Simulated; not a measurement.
# Molecular dynamics of AlH$_{4}$O$_{2}$, charge +1

The input (input.yaml):

```yaml
crystal:
  periodic: [false, false, false]
  atoms:
    - { symbol: O, position_ang: [-1.208466, -1.004954, -0.236068] }
    - { symbol: Al, position_ang: [-0.071465, 0.050979, -0.796398] }
    - { symbol: O, position_ang: [0.731824, 0.511252, 0.835173] }
    - { symbol: H, position_ang: [-1.92423, -1.586912, -0.4966] }
    - { symbol: H, position_ang: [0.591362, 0.78967, -1.987354] }
    - { symbol: H, position_ang: [0.412938, 0.119515, 1.66852] }
    - { symbol: H, position_ang: [1.468027, 1.120451, 1.012727] }
total_charge: 1
basis:
  gaussian: { orbitals: def2-SVP }
hamiltonian:
  xc: pbe0
md:
  timestep: 0.5
  n_steps: 250
  ensemble: nvt_nose_hoover
  temperature: 200.0
  initial_velocities: maxwell_boltzmann
  seed: 372791
  nose_hoover: { tau: 3.0, chain_length: 1 }
```

Launched with:

```bash
$ dft run input.yaml --threads 1 --pin off --max-ram 2048MiB --backend cpu --events-out ev --progress --plain --runs-dir out
```

It starts from a relaxed structure.

Output, in part (one step line in 5, the closing report, with atoms numbered from 0):

```
md step     0: t =     0.00 fs  T =   200.0 K  F+E_penalty+E_count = -10738.43173878 eV  E_kin = 0.129260 eV  conserved = -10738.30247878 eV  (22 SCF iters)
md step     5: t =     2.50 fs  T =   140.9 K  F+E_penalty+E_count = -10738.38481218 eV  E_kin = 0.091066 eV  conserved = -10738.30127159 eV  (23 SCF iters)
md step    10: t =     5.00 fs  T =   193.3 K  F+E_penalty+E_count = -10738.37786610 eV  E_kin = 0.124905 eV  conserved = -10738.30183032 eV  (23 SCF iters)
md step    15: t =     7.50 fs  T =   195.7 K  F+E_penalty+E_count = -10738.32833259 eV  E_kin = 0.126472 eV  conserved = -10738.30138412 eV  (23 SCF iters)
md step    20: t =    10.00 fs  T =   191.6 K  F+E_penalty+E_count = -10738.25388456 eV  E_kin = 0.123844 eV  conserved = -10738.30047998 eV  (23 SCF iters)
md step    25: t =    12.50 fs  T =   292.5 K  F+E_penalty+E_count = -10738.26904531 eV  E_kin = 0.189061 eV  conserved = -10738.30211916 eV  (22 SCF iters)
md step    30: t =    15.00 fs  T =   158.4 K  F+E_penalty+E_count = -10738.16505133 eV  E_kin = 0.102402 eV  conserved = -10738.29939409 eV  (23 SCF iters)
md step    35: t =    17.50 fs  T =   274.8 K  F+E_penalty+E_count = -10738.23858027 eV  E_kin = 0.177617 eV  conserved = -10738.30219624 eV  (23 SCF iters)
md step    40: t =    20.00 fs  T =   142.2 K  F+E_penalty+E_count = -10738.16600538 eV  E_kin = 0.091918 eV  conserved = -10738.30006970 eV  (23 SCF iters)
md step    45: t =    22.50 fs  T =   197.4 K  F+E_penalty+E_count = -10738.19568761 eV  E_kin = 0.127585 eV  conserved = -10738.30072000 eV  (23 SCF iters)
md step    50: t =    25.00 fs  T =   235.1 K  F+E_penalty+E_count = -10738.21135637 eV  E_kin = 0.151946 eV  conserved = -10738.30099079 eV  (23 SCF iters)
md step    55: t =    27.50 fs  T =   169.1 K  F+E_penalty+E_count = -10738.17638448 eV  E_kin = 0.109303 eV  conserved = -10738.29959054 eV  (23 SCF iters)
md step    60: t =    30.00 fs  T =   300.7 K  F+E_penalty+E_count = -10738.28803544 eV  E_kin = 0.194363 eV  conserved = -10738.30226008 eV  (23 SCF iters)
md step    65: t =    32.50 fs  T =   155.4 K  F+E_penalty+E_count = -10738.26039795 eV  E_kin = 0.100449 eV  conserved = -10738.30035930 eV  (23 SCF iters)
md step    70: t =    35.00 fs  T =   193.0 K  F+E_penalty+E_count = -10738.33517896 eV  E_kin = 0.124713 eV  conserved = -10738.30215870 eV  (22 SCF iters)
md step    75: t =    37.50 fs  T =   150.1 K  F+E_penalty+E_count = -10738.32816450 eV  E_kin = 0.097036 eV  conserved = -10738.30143008 eV  (23 SCF iters)
md step    80: t =    40.00 fs  T =   180.3 K  F+E_penalty+E_count = -10738.34038228 eV  E_kin = 0.116526 eV  conserved = -10738.30133405 eV  (23 SCF iters)
md step    85: t =    42.50 fs  T =   238.6 K  F+E_penalty+E_count = -10738.35960225 eV  E_kin = 0.154183 eV  conserved = -10738.30184232 eV  (22 SCF iters)
md step    90: t =    45.00 fs  T =   187.5 K  F+E_penalty+E_count = -10738.32374145 eV  E_kin = 0.121182 eV  conserved = -10738.30063907 eV  (22 SCF iters)
md step    95: t =    47.50 fs  T =   251.6 K  F+E_penalty+E_count = -10738.38160876 eV  E_kin = 0.162626 eV  conserved = -10738.30230556 eV  (22 SCF iters)
md step   100: t =    50.00 fs  T =   149.0 K  F+E_penalty+E_count = -10738.34489679 eV  E_kin = 0.096296 eV  conserved = -10738.30111801 eV  (23 SCF iters)
md step   105: t =    52.50 fs  T =   177.8 K  F+E_penalty+E_count = -10738.36840003 eV  E_kin = 0.114919 eV  conserved = -10738.30207206 eV  (23 SCF iters)
md step   110: t =    55.00 fs  T =   170.7 K  F+E_penalty+E_count = -10738.34546137 eV  E_kin = 0.110325 eV  conserved = -10738.30173924 eV  (23 SCF iters)
md step   115: t =    57.50 fs  T =   163.0 K  F+E_penalty+E_count = -10738.29018294 eV  E_kin = 0.105326 eV  conserved = -10738.30087336 eV  (23 SCF iters)
md step   120: t =    60.00 fs  T =   238.1 K  F+E_penalty+E_count = -10738.27722016 eV  E_kin = 0.153853 eV  conserved = -10738.30170183 eV  (23 SCF iters)
md step   125: t =    62.50 fs  T =   174.5 K  F+E_penalty+E_count = -10738.16296159 eV  E_kin = 0.112754 eV  conserved = -10738.29895631 eV  (23 SCF iters)
md step   130: t =    65.00 fs  T =   318.8 K  F+E_penalty+E_count = -10738.21745119 eV  E_kin = 0.206053 eV  conserved = -10738.30166854 eV  (22 SCF iters)
md step   135: t =    67.50 fs  T =   148.4 K  F+E_penalty+E_count = -10738.12511849 eV  E_kin = 0.095930 eV  conserved = -10738.29939319 eV  (23 SCF iters)
md step   140: t =    70.00 fs  T =   246.2 K  F+E_penalty+E_count = -10738.20615058 eV  E_kin = 0.159100 eV  conserved = -10738.30140805 eV  (22 SCF iters)
md step   145: t =    72.50 fs  T =   241.4 K  F+E_penalty+E_count = -10738.23670509 eV  E_kin = 0.156023 eV  conserved = -10738.30149021 eV  (23 SCF iters)
md step   150: t =    75.00 fs  T =   139.8 K  F+E_penalty+E_count = -10738.22659738 eV  E_kin = 0.090370 eV  conserved = -10738.30044435 eV  (23 SCF iters)
md step   155: t =    77.50 fs  T =   212.1 K  F+E_penalty+E_count = -10738.29336091 eV  E_kin = 0.137050 eV  conserved = -10738.30203613 eV  (22 SCF iters)
md step   160: t =    80.00 fs  T =   137.8 K  F+E_penalty+E_count = -10738.25403351 eV  E_kin = 0.089065 eV  conserved = -10738.30030981 eV  (23 SCF iters)
md step   165: t =    82.50 fs  T =   254.0 K  F+E_penalty+E_count = -10738.31904135 eV  E_kin = 0.164139 eV  conserved = -10738.30185748 eV  (22 SCF iters)
md step   170: t =    85.00 fs  T =   222.6 K  F+E_penalty+E_count = -10738.31144332 eV  E_kin = 0.143869 eV  conserved = -10738.30083651 eV  (23 SCF iters)
md step   175: t =    87.50 fs  T =   217.2 K  F+E_penalty+E_count = -10738.36215016 eV  E_kin = 0.140400 eV  conserved = -10738.30168147 eV  (22 SCF iters)
md step   180: t =    90.00 fs  T =   183.9 K  F+E_penalty+E_count = -10738.39009867 eV  E_kin = 0.118834 eV  conserved = -10738.30211390 eV  (23 SCF iters)
md step   185: t =    92.50 fs  T =   120.9 K  F+E_penalty+E_count = -10738.37521436 eV  E_kin = 0.078138 eV  conserved = -10738.30133516 eV  (23 SCF iters)
md step   190: t =    95.00 fs  T =   199.2 K  F+E_penalty+E_count = -10738.40965280 eV  E_kin = 0.128750 eV  conserved = -10738.30236769 eV  (22 SCF iters)
md step   195: t =    97.50 fs  T =   170.7 K  F+E_penalty+E_count = -10738.35318096 eV  E_kin = 0.110299 eV  conserved = -10738.30090497 eV  (22 SCF iters)
md step   200: t =   100.00 fs  T =   253.0 K  F+E_penalty+E_count = -10738.35803097 eV  E_kin = 0.163515 eV  conserved = -10738.30181661 eV  (22 SCF iters)
md step   205: t =   102.50 fs  T =   205.8 K  F+E_penalty+E_count = -10738.31132570 eV  E_kin = 0.132994 eV  conserved = -10738.30118542 eV  (22 SCF iters)
md step   210: t =   105.00 fs  T =   167.8 K  F+E_penalty+E_count = -10738.28025155 eV  E_kin = 0.108417 eV  conserved = -10738.30121719 eV  (22 SCF iters)
md step   215: t =   107.50 fs  T =   199.6 K  F+E_penalty+E_count = -10738.28192060 eV  E_kin = 0.128976 eV  conserved = -10738.30211221 eV  (22 SCF iters)
md step   220: t =   110.00 fs  T =   130.1 K  F+E_penalty+E_count = -10738.19138593 eV  E_kin = 0.084064 eV  conserved = -10738.29979583 eV  (23 SCF iters)
md step   225: t =   112.50 fs  T =   319.2 K  F+E_penalty+E_count = -10738.24114221 eV  E_kin = 0.206331 eV  conserved = -10738.30208105 eV  (22 SCF iters)
md step   230: t =   115.00 fs  T =   157.3 K  F+E_penalty+E_count = -10738.10585064 eV  E_kin = 0.101682 eV  conserved = -10738.29864962 eV  (23 SCF iters)
md step   235: t =   117.50 fs  T =   256.9 K  F+E_penalty+E_count = -10738.16600723 eV  E_kin = 0.166031 eV  conserved = -10738.30080185 eV  (22 SCF iters)
md step   240: t =   120.00 fs  T =   225.7 K  F+E_penalty+E_count = -10738.16849248 eV  E_kin = 0.145869 eV  conserved = -10738.30049236 eV  (22 SCF iters)
md step   245: t =   122.50 fs  T =   172.4 K  F+E_penalty+E_count = -10738.18594117 eV  E_kin = 0.111438 eV  conserved = -10738.30017724 eV  (23 SCF iters)
md step   250: t =   125.00 fs  T =   268.4 K  F+E_penalty+E_count = -10738.29294248 eV  E_kin = 0.173472 eV  conserved = -10738.30227962 eV  (23 SCF iters)
Total energy: -10738.29296982 eV, -394.6249879644 hartree
Atom 0 at    -1.223244    -1.036469    -0.285460 Å, force    -0.744120    -0.213161     0.238801 eV/Å
Atom 1 at    -0.086729     0.027171    -0.783373 Å, force     1.025329     0.936318    -0.114417 eV/Å
Atom 2 at     0.798933     0.529717     0.857370 Å, force    -0.926976    -0.683865    -0.094582 eV/Å
Atom 3 at    -2.156530    -1.165249    -0.480281 Å, force     0.097510    -0.295000     0.031176 eV/Å
Atom 4 at     0.551922     0.874232    -1.944608 Å, force    -0.121887    -0.233463     0.214847 eV/Å
Atom 5 at     0.427167     0.240166     1.720032 Å, force     0.248186     0.075393    -0.357344 eV/Å
Atom 6 at     1.303516     1.337970     0.985150 Å, force     0.421958     0.413778     0.081519 eV/Å
Dipole moment:     0.209926     0.520844     0.347228 e Å
```

The run went to its last step. The conserved energy stayed within 0.6 meV per atom of its start (net change 0.028 meV per atom), so the integration is sound. A run of 0.12 ps of so small a system gives no equilibrium averages. Limits of this set-up: the dipole of an ion depends on the origin.

The same pairs are bonded in the first frame and the last. Pairs count as bonded within 1.25 times the sum of covalent radii (0.12 Å more for H–H).

Last frame:

```xyz
7
Properties=species:S:1:pos:R:3
O -1.223 -1.036 -0.285
Al -0.087 0.027 -0.783
O 0.799 0.530 0.857
H -2.156 -1.165 -0.480
H 0.552 0.874 -1.945
H 0.427 0.240 1.720
H 1.304 1.338 0.985
```

Time of the run: 7.3 min on 1 CPU thread of a shared host.
